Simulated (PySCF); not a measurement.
# doublet [P4]+ at 6 levels

Wanted: a comparison of 6 runs (UHF/3-21G, UB3LYP/6-31G*, UB2PLYP/def2-SVPD, UM06-2X/def2-SVPD, UTPSS/def2-SVPD, USCS-MP2/def2-SVPD) of doublet [P4]+. The job is set up through a Python script.

The results are computed with PySCF 2.14.0.

1 further run of the same task is left out (set aside as unsound or not needed). Runs told in other sessions of the task aren't counted.

## 1. The system as given

The species is [P4]+ (4 atoms), meant as a doublet with charge +1. As SMILES of the parent species, `P12P3P1P23`. The coordinates come from a PBE0-D4/def2-TZVP relaxation. That shape belongs to the parent species and isn't relaxed for this state.

Bond lengths: P1–P2 2.184 Å, P1–P3 2.184 Å, P2–P3 2.184 Å, P1–P4 2.184 Å, P2–P4 2.184 Å, P3–P4 2.184 Å. Some angles: P1–P2–P3 60.0°, P1–P2–P4 60.0°, P3–P2–P4 60.0°, P2–P1–P3 60.0°, P2–P1–P4 60.0°, P3–P1–P4 60.0°, P1–P3–P2 60.0°, P1–P3–P4 60.0°, P2–P3–P4 60.0°, P1–P4–P2 60.0°.

## 2. The energy at UHF/3-21G (run 1)

The input, start.xyz:

```xyz
4

P     -0.724800    -0.100000     1.119400
P      1.294900     0.109800     0.315700
P     -0.185000    -1.091700    -0.749800
P     -0.385100     1.081900    -0.685200
```

The input, input.py:

```python
from pyscf import gto

molecule = gto.Mole()
molecule.atom = 'start.xyz'
molecule.charge = 1
molecule.max_memory = 1860
molecule.verbose = 4
molecule.spin = 1
molecule.basis = '3-21g'
molecule.build()

mf = molecule.UHF()
mf.conv_tol = 1e-10
mf.kernel()
if not mf.converged:
    mf = mf.newton().run(mf.mo_coeff, mf.mo_occ)

e_final = mf.e_tot
print('E(%s) = %.9f' % ('HF', e_final))
```

On the command line:

```sh
OMP_NUM_THREADS=1 python input.py
```

What it wrote:

```text
PySCF version 2.14.0

[INPUT] num. atoms = 4
[INPUT] num. electrons = 59
[INPUT] charge = 1
[INPUT] spin (= nelec alpha-beta = 2S) = 1
[INPUT] symmetry False subgroup None
[INPUT] Mole.unit = angstrom
[INPUT] Symbol           X                Y                Z      unit          X                Y                Z       unit  Magmom
[INPUT]  1 P     -0.724800000000  -0.100000000000   1.119400000000 AA   -1.369673495085  -0.188972612457   2.115359423838 Bohr   0.0
[INPUT]  2 P      1.294900000000   0.109800000000   0.315700000000 AA    2.447006358699   0.207491928477   0.596586537525 Bohr   0.0
[INPUT]  3 P     -0.185000000000  -1.091700000000  -0.749800000000 AA   -0.349599333045  -2.063014010188  -1.416916648199 Bohr   0.0
[INPUT]  4 P     -0.385100000000   1.081900000000  -0.685200000000 AA   -0.727733530570   2.044494694167  -1.294840340552 Bohr   0.0

nuclear repulsion = 327.132424349916
number of shells = 28
number of NR pGTOs = 108
number of NR cGTOs = 52
basis = 3-21g
ecp = {}

[... 19 lines left out ...]
WARN: beta  nocc = 29  HOMO -0.268831373144965 >= LUMO -0.268827710780795
[... 79 lines left out ...]
SCF not converged.
SCF energy = -1355.52702019484 after 50 cycles  <S^2> = 0.77437173  2S+1 = 2.024225
[... 46 lines left out ...]
converged SCF energy = -1355.52702021135  <S^2> = 0.77435638  2S+1 = 2.0242099
E(HF) = -1355.527020211
```

Wall time 1.2 s (1 thread of Intel Xeon 6975P-C (Granite Rapids), shared host); peak memory 0.12 GiB.

## 3. The energy at UB3LYP/6-31G(d) (spherical functions) (run 2)

The input, input.xyz:

```xyz
4
P4
P     -0.724800    -0.100000     1.119400
P      1.294900     0.109800     0.315700
P     -0.185000    -1.091700    -0.749800
P     -0.385100     1.081900    -0.685200
```

The input, input.py:

```python
from pyscf import gto, dft

mol = gto.M(
    atom='input.xyz',
    verbose=3,
    max_memory=1860,
    charge=1,
    spin=1,
    basis='6-31g*',
)

myscf = dft.UKS(mol)
myscf.xc = 'b3lyp'
myscf.grids.level = 5
myscf.conv_tol = 1e-10
myscf.kernel()
if not myscf.converged:
    myscf = myscf.newton().run(myscf.mo_coeff, myscf.mo_occ)

e_final = myscf.e_tot
print('Final energy', e_final)
```

On the command line:

```sh
OMP_NUM_THREADS=1 python input.py
```

What it wrote:

```text
WARN: HOMO -0.279414052226224 >= LUMO -0.279414052226225

converged SCF energy = -1365.07293158003  <S^2> = 0.7538718  2S+1 = 2.0038681
Final energy -1365.0729315800286
```

Wall time 29 s (1 thread of Intel Xeon 6975P-C (Granite Rapids), shared host); peak memory 0.38 GiB.

Run 3 isn't shown in full; the table further down has it.

## 4. The energy at UM06-2X/def2-SVPD (run 4)

The input, calc.py:

```python
from pyscf import gto, dft

mol = gto.Mole()
mol.atom = '''
P     -0.724800    -0.100000     1.119400
P      1.294900     0.109800     0.315700
P     -0.185000    -1.091700    -0.749800
P     -0.385100     1.081900    -0.685200
'''
mol.max_memory = 1860
mol.basis = 'def2-svpd'
mol.charge = 1
mol.verbose = 3
mol.spin = 1
mol.build()

mf = dft.UKS(mol, xc='m06-2x')
mf.conv_tol = 1e-10
mf.grids.level = 5
mf.kernel()
if not mf.converged:
    mf = mf.newton().run(mf.mo_coeff, mf.mo_occ)

etot = mf.e_tot
print('Final energy', etot)
```

On the command line:

```sh
OMP_NUM_THREADS=1 python calc.py
```

What it wrote:

```text
converged SCF energy = -1364.63742809173  <S^2> = 0.75246626  2S+1 = 2.0024647
Final energy -1364.6374280917344
```

Run time: 78 s. Hardware: 1 thread of Intel Xeon 6975P-C (Granite Rapids), shared host; peak memory 0.56 GiB.

Run 5 isn't shown in full; the table further down has it.

## 5. A single-point energy at USCS-MP2/def2-SVPD (run 6)

The input, calc.py:

```python
from pyscf import gto, scf, mp

mol = gto.Mole()
mol.atom = '''
P     -1.369673    -0.188973     2.115359
P      2.447006     0.207492     0.596587
P     -0.349599    -2.063014    -1.416917
P     -0.727734     2.044495    -1.294840
'''
mol.basis = 'def2-svpd'
mol.charge = 1
mol.unit = 'bohr'
mol.max_memory = 1860
mol.spin = 1
mol.verbose = 3
mol.build()

hf = scf.UHF(mol)
hf.conv_tol = 1e-10
hf.kernel()
if not hf.converged:
    hf = hf.newton().run(hf.mo_coeff, hf.mo_occ)

pt = mp.MP2(hf, frozen=20).run()
etot = hf.e_tot + 1.2 * pt.e_corr_os + pt.e_corr_ss / 3
print('E = %.10f Eh' % etot)
```

On the command line:

```sh
OMP_NUM_THREADS=1 python calc.py
```

What it wrote:

```text
converged SCF energy = -1362.23059815527  <S^2> = 0.77724351  2S+1 = 2.0270604
E(UMP2) = -1362.68162114013  E_corr = -0.451022984856466
E(SCS-UMP2) = -1362.66515108462  E_corr = -0.434552929348961
E = -1362.6651510846 Eh
```

Run time: 4.5 s. Hardware: 1 thread of Intel Xeon 6975P-C (Granite Rapids), shared host; peak memory 0.22 GiB.

## 6. The series

| run | level | integration grid | frozen core orbitals | energy (Eh) | HOMO energy (eV) | LUMO energy (eV) | ⟨S²⟩ | wall time |
| --- | --- | --- | --- | --- | --- | --- | --- | --- |
| 1 | UHF/3-21G | – | – | -1355.527020 | -16.66 | -9.54 | 0.774 | 1.2 s |
| 2 | UB3LYP/6-31G* (spherical functions) | 5 | – | -1365.072932 | -13.42 | -11.98 | 0.754 | 29 s |
| 3 | UB2PLYP/def2-SVPD | 5 | 20 | -1364.167874 | -14.28 | -10.37 | 0.761 | 53 s |
| 4 | UM06-2X/def2-SVPD | 5 | – | -1364.637428 | -14.43 | -10.99 | 0.752 | 78 s |
| 5 | UTPSS/def2-SVPD | 5 | – | -1364.788155 | -12.69 | -12.55 | 0.754 | 37 s |
| 6 | USCS-MP2/def2-SVPD | – | 20 | -1362.665151 | -15.66 | -8.13 | 0.777 | 4.5 s |

## 7. Summary of results

| quantity | value |
| --- | --- |
| run 6: total energy | -1362.66515 Eh |
| run 6: HOMO energy (Hartree–Fock orbitals) (highest over α and β) | -15.66 eV |
| run 6: LUMO energy (Hartree–Fock orbitals) (lowest over α and β) | -8.13 eV |
| run 6: correlation energy (20 core orbitals frozen) | -434.6 mEh |
| run 6: ⟨S²⟩ of the reference determinant | 0.777 |

What this shows: Totals of different functionals can't be ranked against each other. All runs together took 3.4 min, the longest 78 s.
